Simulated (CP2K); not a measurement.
**C3H7F (2-fluoropropane) at PM3**

What is the energy change on altering one bond length of C3H7F (2-fluoropropane) at PM3? 

The results are computed with CP2K 2026.2.

2 further runs of the same task are left out: 2 that didn't finish.

## Step 1: The molecule

C3H7F has 11 atoms, charge 0, and is taken as a singlet. SMILES: `CC(C)F`. The shape is that of a PBE0-D4/def2-TZVP optimisation.

Bond lengths: C1–C2 1.508 Å, C2–C3 1.508 Å, C2–F4 1.396 Å, C1–H5 1.091 Å, C1–H6 1.092 Å, C1–H7 1.092 Å, C2–H8 1.096 Å, C3–H9 1.092 Å, C3–H10 1.091 Å, C3–H11 1.092 Å. Some angles: C1–C2–C3 113.9°, C1–C2–F4 108.3°, C3–C2–F4 108.3°, C1–C2–H8 110.1°, C3–C2–H8 110.1°, F4–C2–H8 105.9°, C2–C1–H5 110.6°, C2–C1–H6 110.3°, C2–C1–H7 110.4°, C2–C3–H9 110.4°.

## Step 2: The energy at PM3

run.inp

```
&GLOBAL
  PROJECT run
  RUN_TYPE ENERGY
  PRINT_LEVEL MEDIUM
&END
&FORCE_EVAL
  METHOD QUICKSTEP
  &DFT
    &QS
      METHOD PM3
      EPS_DEFAULT 1.0E-10
      &SE
        &COULOMB
          CUTOFF [angstrom] 50
          RC_RANGE [angstrom] 0
        &END
        &EXCHANGE
          CUTOFF [angstrom] 50
          RC_RANGE [angstrom] 0
        &END
      &END
    &END
    &POISSON
      PERIODIC NONE
      POISSON_SOLVER ANALYTIC
    &END
    ! SCF settings
    &SCF
      SCF_GUESS ATOMIC
      EPS_SCF 1.0E-06
      MAX_SCF 80
      ADDED_MOS 4
      &DIAGONALIZATION
        ALGORITHM STANDARD
      &END
      &MIXING
        METHOD DIRECT_P_MIXING
        ALPHA 0.4
      &END
    &END
    ! extra output
    &PRINT
      &MOMENTS
        PERIODIC F
        REFERENCE COM
        MAX_MOMENT 1
      &END
      &MO ON
        ENERGIES T
        OCCUPATION_NUMBERS T
        NDIGITS 6
        &EACH
          QS_SCF 0
        &END
        ADD_LAST NUMERIC
      &END
      &HIRSHFELD OFF
      &END
    &END
  &END
  &SUBSYS
    ! box in angstrom
    &CELL
      ABC 11 11.6 11.1
      PERIODIC NONE
    &END
    &COORD
      C     -0.234500     1.045100    -0.703000
      C     -0.479600    -0.306600    -0.081300
      C      0.626400    -0.766200     0.834700
      F     -0.614100    -1.242400    -1.108400
      H     -1.041900     1.303400    -1.390000
      H     -0.180600     1.814100     0.071000
      H      0.707700     1.043900    -1.256000
      H     -1.436600    -0.307200     0.453700
      H      1.578500    -0.788700     0.299400
      H      0.417300    -1.766700     1.216600
      H      0.722800    -0.085600     1.683800
    &END
    &TOPOLOGY
      &CENTER_COORDINATES
      &END
    &END
  &END
&END
```

Launch:

```sh
$ OMP_NUM_THREADS=1 cp2k.psmp -i run.inp -o run.out
```

The program printed:

```text
CP2K| version string:                                       CP2K version 2026.2
 CP2K| Input file name                                                   run.inp

 GLOBAL| Basis set file name                                           BASIS_SET
 GLOBAL| Potential file name                                           POTENTIAL
 GLOBAL| Coordinate file name                                      __STD_INPUT__
 GLOBAL| Method name                                                        CP2K
 GLOBAL| Project name                                                        run
 GLOBAL| Run type                                                         ENERGY
 GLOBAL| FFT library                                                       FFTW3
 GLOBAL| Diagonalization library                                       ScaLAPACK
 GLOBAL| Global print level                                               MEDIUM
 GLOBAL| Total number of message passing processes                             1
 GLOBAL| Number of threads for this process                                    1
 GLOBAL| CPU model name                                                  UNKNOWN

 CELL| Volume [angstrom^3]:                                          1416.360000
 CELL| Vector a [angstrom]:      11.000     0.000     0.000   |a| =    11.000000
 CELL| Vector b [angstrom]:       0.000    11.600     0.000   |b| =    11.600000
 CELL| Vector c [angstrom]:       0.000     0.000    11.100   |c| =    11.100000
 CELL| Angle (b,c), alpha [degree]:                                    90.000000
 CELL| Angle (a,c), beta  [degree]:                                    90.000000
 CELL| Angle (a,b), gamma [degree]:                                    90.000000
 CELL| Numerically orthorhombic:                                             YES
 CELL| Periodicity                                                          NONE

 GENERATE|  Preliminary Number of Bonds generated:                             0
 GENERATE|  Achieved consistency in connectivity generation.

                                   2008 - 2015

 SEMIEMPIRICAL|                             Coulomb Integral cutoff/taper values
 SEMIEMPIRICAL| Cutoff [a.u.]                                             94.486
 SEMIEMPIRICAL| Taper  [a.u.]                                             94.486
 SEMIEMPIRICAL| Range  [a.u.]                                              0.000

 SEMIEMPIRICAL|                            Exchange Integral cutoff/taper values
 SEMIEMPIRICAL| Cutoff [a.u.]                                             94.486
 SEMIEMPIRICAL| Taper  [a.u.]                                             94.486
 SEMIEMPIRICAL| Range  [a.u.]                                              0.000

 ATOMIC KIND INFORMATION

  1. Atomic kind: C                                     Number of atoms:       3

     Orbital Basis Set                                             Carbon_STO-6G

       Number of orbital shell sets:                                           2
       Number of orbital shells:                                               2
       Number of primitive Cartesian functions:                               12
       Number of Cartesian basis functions:                                    4
       Number of spherical basis functions:                                    4
       Norm type:                                                              2

     AE Potential information for                                         Carbon
       Gaussian exponent of the core charge distribution:               3.373250
       Electronic configuration (s p d ...):                       2   2   0   0

  2. Atomic kind: F                                     Number of atoms:       1

     Orbital Basis Set                                           Fluorine_STO-6G

       Number of orbital shell sets:                                           2
       Number of orbital shells:                                               2
       Number of primitive Cartesian functions:                               12
       Number of Cartesian basis functions:                                    4
       Number of spherical basis functions:                                    4
       Norm type:                                                              2

     AE Potential information for                                       Fluorine
       Gaussian exponent of the core charge distribution:               3.858025
       Electronic configuration (s p d ...):                       2   5   0   0

  3. Atomic kind: H                                     Number of atoms:       7

     Orbital Basis Set                                           Hydrogen_STO-6G

       Number of orbital shell sets:                                           1
       Number of orbital shells:                                               1
       Number of primitive Cartesian functions:                                6
       Number of Cartesian basis functions:                                    1
       Number of spherical basis functions:                                    1
       Norm type:                                                              2

     AE Potential information for                                       Hydrogen
       Gaussian exponent of the core charge distribution:              12.500000
       Electronic configuration (s p d ...):                       1   0   0   0

 MOLECULE KIND INFORMATION

 All atoms are their own molecule, skipping detailed information

 TOTAL NUMBERS AND MAXIMUM NUMBERS

  Total number of            - Atomic kinds:                                   3
                             - Atoms:                                         11
                             - Shell sets:                                    15
                             - Shells:                                        15
                             - Primitive Cartesian functions:                 90
                             - Cartesian basis functions:                     23
                             - Spherical basis functions:                     23

  Maximum angular momentum of the orbital basis functions:                     1

 MODULE QUICKSTEP: ATOMIC COORDINATES IN ANGSTROM

   Atom Kind Element         X             Y             Z       Z(eff)     Mass
      1    1 C     6      5.194550      6.821400      4.700100   4.0000  12.0107
      2    1 C     6      4.949450      5.469700      5.321800   4.0000  12.0107
      3    1 C     6      6.055450      5.010100      6.237800   4.0000  12.0107
      4    2 F     9      4.814950      4.533900      4.294700   7.0000  18.9984
      5    3 H     1      4.387150      7.079700      4.013100   1.0000   1.0079
      6    3 H     1      5.248450      7.590400      5.474100   1.0000   1.0079
      7    3 H     1      6.136750      6.820200      4.147100   1.0000   1.0079
      8    3 H     1      3.992450      5.469100      5.856800   1.0000   1.0079
      9    3 H     1      7.007550      4.987600      5.702500   1.0000   1.0079
     10    3 H     1      5.846350      4.009600      6.619700   1.0000   1.0079
     11    3 H     1      6.151850      5.690700      7.086900   1.0000   1.0079

 SCF PARAMETERS         Density guess:                                    ATOMIC
                        --------------------------------------------------------
                        max_scf:                                              80
                        max_scf_history:                                       0
                        max_diis:                                              4
                        --------------------------------------------------------
                        eps_scf:                                        1.00E-06
                        eps_scf_history:                                0.00E+00
                        eps_diis:                                       1.00E-01
                        eps_eigval:                                     1.00E-05
                        --------------------------------------------------------
                        level_shift [a.u.]:                             0.000000
                        added MOs                                         4    0
                        --------------------------------------------------------
                        Mixing method:                           DIRECT_P_MIXING
                        --------------------------------------------------------
                        No outer SCF

 PW_GRID| Information for grid number                                          1
 PW_GRID| Cutoff [a.u.]                                                      1.0
 PW_GRID| spherical cutoff:                                                   NO
 PW_GRID|   Bounds   1             -4       4                Points:           9
 PW_GRID|   Bounds   2             -4       4                Points:           9
 PW_GRID|   Bounds   3             -4       4                Points:           9
 PW_GRID| Volume element (a.u.^3)   13.11         Volume (a.u.^3)      9558.0712
 PW_GRID| Grid span                                                    FULLSPACE

 POISSON| Solver                                                        ANALYTIC
 POISSON| Periodicity                                                       NONE

 Extrapolation method: initial_guess

 Number of electrons:                                                         26
 Number of occupied orbitals:                                                 13
 Number of molecular orbitals:                                                17

 Number of orbital functions:                                                 23
 Number of independent orbital functions:                                     23

 SCF WAVEFUNCTION OPTIMIZATION

  Step     Update method      Time    Convergence         Total energy    Change
  ------------------------------------------------------------------------------
     1 P_Mix/Diag. 0.40E+00    0.0     0.77837934       -26.7618408173 -2.68E+01
     2 P_Mix/Diag. 0.40E+00    0.0     0.47001206       -28.8489631464 -2.09E+00
     3 P_Mix/Diag. 0.40E+00    0.0     0.28316278       -30.4133516151 -1.56E+00
     4 P_Mix/Diag. 0.40E+00    0.0     0.17050374       -31.4699595188 -1.06E+00
     5 P_Mix/Diag. 0.40E+00    0.0     0.10265786       -32.1486036849 -6.79E-01
     6 P_Mix/Diag. 0.40E+00    0.0     0.06181389       -32.5728487487 -4.24E-01
     7 DIIS/Diag.  0.62E-02    0.0     0.05733873       -32.8339971321 -2.61E-01
     8 DIIS/Diag.  0.50E-03    0.0     0.00034210       -33.2368833086 -4.03E-01
     9 DIIS/Diag.  0.37E-03    0.0     0.00294049       -33.2368846480 -1.34E-06
    10 DIIS/Diag.  0.78E-03    0.0     0.00231861       -33.2368793994  5.25E-06
    11 DIIS/Diag.  0.26E-03    0.0     0.00049514       -33.2368870254 -7.63E-06
    12 DIIS/Diag.  0.34E-04    0.0     0.00013468       -33.2368873635 -3.38E-07
    13 DIIS/Diag.  0.90E-05    0.0     0.00002832       -33.2368873874 -2.39E-08
    14 DIIS/Diag.  0.32E-05    0.0     0.00000958       -33.2368873888 -1.44E-09
    15 DIIS/Diag.  0.77E-06    0.0     0.00000264       -33.2368873890 -1.43E-10
    16 DIIS/Diag.  0.14E-06    0.0     0.00000033       -33.2368873890 -1.40E-11

  *** SCF run converged in    16 steps ***

  Core-core repulsion energy [eV]:                           1772.70189551893736
  Core Hamiltonian energy [eV]:                             -1447.31863169141639
  Two-electron integral energy [eV]:                        -2459.60992953170899
  Electronic energy [eV]:                                   -2677.12359645727111

  Total energy [eV]:                                         -904.42170093833352

  Atomic reference energy [eV]:                               901.58628308370317
  Heat of formation [kcal/mol]:                               -65.38629424066725

 MO| EIGENVALUES AND OCCUPATION NUMBERS
 MO|
 MO|  Index      Eigenvalue [a.u.]        Eigenvalue [eV]             Occupation
 MO|      1              -1.363513             -37.103064               2.000000
 MO|      2              -1.024179             -27.869331               2.000000
 MO|      3              -0.880080             -23.948189               2.000000
 MO|      4              -0.710965             -19.346339               2.000000
 MO|      5              -0.657530             -17.892299               2.000000
 MO|      6              -0.622437             -16.937364               2.000000
 MO|      7              -0.616809             -16.784231               2.000000
 MO|      8              -0.541801             -14.743161               2.000000
 MO|      9              -0.510919             -13.902820               2.000000
 MO|     10              -0.503187             -13.692427               2.000000
 MO|     11              -0.495733             -13.489593               2.000000
 MO|     12              -0.470679             -12.807817               2.000000
 MO|     13              -0.447167             -12.168026               2.000000
 MO|     14               0.102345               2.784950               0.000000
 MO|     15               0.118724               3.230657               0.000000
 MO|     16               0.125836               3.424173               0.000000
 MO|     17               0.132097               3.594529               0.000000
 MO| Sum:                                                              26.000000
 MO| E(Fermi):           -0.447167 a.u.        -12.168026 eV
 MO| Band gap:            0.549512 a.u.         14.952976 eV

 POPULATION ANALYSIS

  # Atom   Element   Kind        Atomic population                    Net charge
       1      C         1                 4.145600                     -0.145600
       2      C         1                 3.922927                      0.077073
       3      C         1                 4.145601                     -0.145601
       4      F         2                 7.170549                     -0.170549
       5      H         3                 0.943243                      0.056757
       6      H         3                 0.947893                      0.052107
       7      H         3                 0.944397                      0.055603
       8      H         3                 0.944269                      0.055731
       9      H         3                 0.944408                      0.055592
      10      H         3                 0.943239                      0.056761
      11      H         3                 0.947874                      0.052126
 # Total charge                          26.000000                      0.000000

 SE_DIPOLE| Dipole type                                             non-periodic
 SE_DIPOLE| Moment [a.u.]          -0.10792405      -0.46932073      -0.49245780
 SE_DIPOLE| Moment [Debye]         -0.27431555      -1.19289419      -1.25170274
 SE_DIPOLE| Derivative [a.u.]       0.00000000       0.00000000       0.00000000

 ENERGY| Total FORCE_EVAL ( QS ) energy [hartree]            -33.236887388967638

 MEMORY| Estimated peak process memory [MiB]                                 138

 -------------------------------------------------------------------------------
 ----                             MULTIGRID INFO                            ----
 -------------------------------------------------------------------------------
 total grid count     :           930              cutoff [a.u.]            1.00

 -------------------------------------------------------------------------------
 -                                                                             -
 -                                T I M I N G                                  -
 -                                                                             -
 -------------------------------------------------------------------------------
 SUBROUTINE                       CALLS  ASD         SELF TIME        TOTAL TIME
                                MAXIMUM       AVERAGE  MAXIMUM  AVERAGE  MAXIMUM
 CP2K                                 1  1.0    0.002    0.002    0.023    0.023
 qs_energies                          1  2.0    0.000    0.000    0.018    0.018
 scf_env_do_scf                       1  3.0    0.000    0.000    0.016    0.016
 scf_env_do_scf_inner_loop           16  4.0    0.000    0.000    0.016    0.016
 qs_scf_new_mos                      16  5.0    0.000    0.000    0.011    0.011
 calculate_dm_sparse                 16  6.0    0.000    0.000    0.007    0.007
 cp_dbcsr_plus_fm_fm_t               16  7.0    0.000    0.000    0.007    0.007
 dbcsr_multiply_generic              16  8.0    0.000    0.000    0.005    0.005
 qs_ks_update_qs_env                 16  5.0    0.000    0.000    0.004    0.004
 rebuild_ks_matrix                   16  6.0    0.000    0.000    0.004    0.004
 build_se_fock_matrix                16  7.0    0.000    0.000    0.004    0.004
 make_m2s                            32  9.0    0.000    0.000    0.003    0.003
 build_fock_matrix_coulomb           16  8.0    0.001    0.001    0.003    0.003
 qs_init_subsys                       1  2.0    0.000    0.000    0.002    0.002
 dbcsr_finalize                     285 10.2    0.001    0.001    0.002    0.002
 -------------------------------------------------------------------------------

 -------------------------------------------------------------------------------
```

It took 0.2 s on 1 thread of Arm Neoverse V2, shared host.

[end of part 1 of 2]
